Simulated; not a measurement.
Spin states of [hydrogen peroxide]+, started from a rough parent molecule geometry. Each multiplicity (2, 4) was relaxed separately from this start (or a copy with other small noise):

```xyz
4

O     -0.6031     0.0078     0.3087
O      0.5866     0.0396    -0.2940
H     -1.2280     0.0006    -0.4283
H      1.2444    -0.0480     0.4136
```

Charge 1. Energies are electronic, without zero-point terms. Only these multiplicities were tried. The multiplicity alone is fixed; the spatial state is the one that the search reached.

Results with r2SCAN/def2-TZVP (unrestricted):

| state | ΔE (kcal/mol) | <S²> | point group | bonding | Hessian |
|---|---|---|---|---|---|
| doublet | 0.0 | 0.75 | C2h | same bonds | minimum |
| quartet | 59.2 | 3.76 | C2 | complex of HO + HO (closest contact O···O 2.1 Å, total charge +1) | minimum |

- doublet: Distances (Å): O1–O2 1.313, O1–H3 0.998, O2–H4 0.998; angles (°): O2–O1–H3 103.8, O1–O2–H4 103.8.
- quartet: Bond lengths (Å): O1–H3 1.001, O2–H4 1.001; closest contact between the pieces: O1···O2 2.10.

quartet: Which piece holds the charge and spin is not read from the run.
